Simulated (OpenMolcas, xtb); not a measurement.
How methods differ on [CF3]− (SMILES F[C-](F)F)

[CF3]− has 4 atoms, charge -1, and is taken as a singlet. As SMILES, `F[C-](F)F`. The shape is that of a PBE0-D4/def2-TZVPD optimisation.

```
atom    x (Å)    y (Å)    z (Å)
   F  -1.2221   0.0388   0.3319
   C  -0.0667  -0.1005  -0.4815
   F   0.6702  -1.0344   0.2937
   F   0.6187   1.0961  -0.1442
```

Quantity: the energy change with the C2–F3 bond stretched from 1.420 to 1.633 Å, in eV. The values are calculated.

| level | kind | program | value (eV) | CPU time (all runs) |
| --- | --- | --- | --- | --- |
| GFN-FF | force field | xtb | 0.28 | – |
| HF/cc-pVTZ (restricted) | Hartree–Fock | OpenMolcas | 0.45 | 42 s |
| SVWN5/cc-pVTZ (restricted) | LDA | OpenMolcas | 0.26 | 71 s |
| revPBE/cc-pVTZ (restricted) | GGA | OpenMolcas | 0.04 | 87 s |
| M06-L/cc-pVTZ (restricted) | meta-GGA | OpenMolcas | 0.19 | 1.8 min |
| B3LYP/cc-pVTZ (restricted) | global hybrid | OpenMolcas | 0.18 | 83 s |
| M06-2X/cc-pVTZ (restricted) | hybrid meta-GGA | OpenMolcas | 0.31 | 1.7 min |
| B2PLYP/cc-pVTZ (restricted) | double hybrid | OpenMolcas | 0.21 | 74 s |
| MP2/cc-pVTZ (restricted) | perturbation theory | OpenMolcas | 0.27 | 41 s |

Where it was recorded, the anion's HOMO is positive in SVWN5/cc-pVTZ, revPBE/cc-pVTZ, M06-L/cc-pVTZ, B3LYP/cc-pVTZ: a fault of the level (basis or self-interaction), which says nothing on whether the real anion is bound. Sets without diffuse functions describe the anion poorly. The first shape isn't each level's own minimum. The values span 0.04 to 0.45 eV. Times are those of the runs behind each value, whatever else they computed, on shared processors of several kinds: orders of magnitude only.
